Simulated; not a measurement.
System: rock-salt SrSe. Method: r²SCAN (PAW).

Settings: plane-wave cutoff 560 eV, 10×10×10 k mesh, Fermi–Dirac smearing 0.01 eV, scalar-relativistic PAW data made under PBE.

Cell (relaxed at this level):

```
SrSe
1.0
    0.00000     3.13680     3.13680
    3.13680     0.00000     3.13680
    3.13680     3.13680     0.00000
Sr Se
1 1
Direct
  0.00000   0.00000   0.00000
  0.50000   0.50000   0.50000
```

### Question
What does this level give for the Γ–Γ gap, smallest direct gap on the k points sampled, pressure derivative B′ of the bulk modulus, bulk modulus B0 and band gap?

### Answer

- Γ–Γ gap: 3.66 eV
- smallest direct gap on the k points sampled: 3.25 eV
- pressure derivative B′ of the bulk modulus: 4.3
- bulk modulus B0: 44.8 GPa
- band gap: 2.67 eV

Spin–orbit coupling is not included.

The computed numbers hold no vibrational or temperature effects.

Cost on a shared machine: around 70 core-seconds (rough).

The program is a code for electronic structure.
